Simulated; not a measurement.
# CH6SSi: search for a transition state

Is there a first-order saddle for this insertion of a carbenoid, which should form Si1–H3, Si1–S4 and break H3–S4, and which two structures does it connect?

Program: an electronic-structure code, Gaussian basis. Level of theory: PBE0-D4, def2-SVP first, then def2-TZVP. These are calculated values, not measurements.

90 further runs of the same task are left out: 90 set aside as unsound or not needed.

## Step 1: The system as given

The guess: 9 atoms, charge 0, spin multiplicity 1.

Atoms are counted from 1 here; the program's logs count them from 0.

Bond lengths: Si1–C2 1.890 Å, Si1–H3 1.558 Å, Si1–H5 1.459 Å, C2–H6 1.087 Å, C2–H7 1.087 Å, C2–H8 1.089 Å, S4–H9 1.327 Å. Angles: C2–Si1–H3 118.8°, C2–Si1–H5 111.4°, H3–Si1–H5 121.5°, Si1–C2–H6 110.2°, Si1–C2–H7 111.6°, Si1–C2–H8 111.7°, H6–C2–H7 107.7°, H6–C2–H8 107.6°, H7–C2–H8 107.9°.

As a file:

```xyz
9
CH6SSi
Si   -0.60670   -0.13820    0.54730
C     1.06020   -1.00150    0.32910
H    -1.48730    0.12430   -0.71140
S    -0.76910    1.55110   -1.54900
H    -0.57860    0.79610    1.66750
H     1.18510   -1.32230   -0.70170
H     1.13960   -1.88250    0.96110
H     1.89080   -0.34010    0.57140
H    -1.83400    2.21300   -1.11420
```

Distances that are to change: Si1–H3 1.56 Å, Si1–S4 2.70 Å, H3–S4 1.80 Å.

## Step 2: Constrained relaxation of the guess

Contents of hold/in.yaml:

```yaml
crystal:
  periodic: [false, false, false]
  atoms:
    - {symbol: Si, position_ang: [-0.606700, -0.138200, 0.547300]}
    - {symbol: C, position_ang: [1.060200, -1.001500, 0.329100]}
    - {symbol: H, position_ang: [-1.487300, 0.124300, -0.711400]}
    - {symbol: S, position_ang: [-0.769100, 1.551100, -1.549000]}
    - {symbol: H, position_ang: [-0.578600, 0.796100, 1.667500]}
    - {symbol: H, position_ang: [1.185100, -1.322300, -0.701700]}
    - {symbol: H, position_ang: [1.139600, -1.882500, 0.961100]}
    - {symbol: H, position_ang: [1.890800, -0.340100, 0.571400]}
    - {symbol: H, position_ang: [-1.834000, 2.213000, -1.114200]}
basis:
  gaussian: {orbitals: def2-SVP}
hamiltonian: {xc: pbe0, dispersion: d4}
relax: {f_tol: 0.08, max_steps: 120, escape_saddle: false, constraints: [{distance: [0, 2]}, {distance: [0, 3]}, {distance: [2, 3]}]}
```

Command:

```sh
$ dft run in.yaml --threads 2 --pin off --events-out ev --progress --plain --max-ram 4352MiB
```

The runs that follow: A starting Hessian; Saddle search in the small basis; Saddle search in triple zeta; Vibrations at the point found; Relaxing after a step of 0.30 Å one way along the mode; Relaxing after a step of 0.30 Å the other way along the mode.

Q: Predict the outcome of this session. Wanted: imaginary mode; barrier from the start side; barrier from the end side; energy of the step; pairs that change; zero-point energy at the saddle.

The runs gave:

| quantity | value |
| --- | --- |
| imaginary mode | 359i cm⁻¹ |
| barrier from the start side | 8.3 kcal/mol |
| barrier from the end side | 64.9 kcal/mol |
| energy of the step | -56.5 kcal/mol |
| pairs that change | Si1–H3 formed, Si1–S4 tightened, H3–S4 broken |
| zero-point energy at the saddle | 1.605 eV |

**Reading.** One imaginary mode, 359i cm⁻¹, makes this a first-order saddle. It joins the planned start and end. At PBE0-D4/def2-TZVP the electronic barrier is 8.3 kcal/mol, about 14 kT at 298 K, and the step runs 56.5 kcal/mol downhill. A step off the saddle overshot and began above it in energy, so the link to its end is likely but not proven.

Cost: 97 of the runs behind this (inputs of 3 to 9 atoms) took 0.15 to 72 s of wall time each (median 2.4 s), on 2 threads of Arm Neoverse V2. For example: PBE0-D4/def2-TZVP relaxation (2 runs, 3 to 6 atoms), 0.8 to 8.5 s each; PBE0-D4/def2-SVP (2 runs, 9 atoms), 7.5 to 40 s each; PBE0-D4/def2-TZVP (2 runs, 9 atoms), 23 to 40 s each; PBE0-D4/def2-TZVP vibrational analysis (5 runs, 3 to 9 atoms), 1.8 to 72 s each. Each time covers all that its run computed. The hosts were shared with other jobs. The program was a development build.
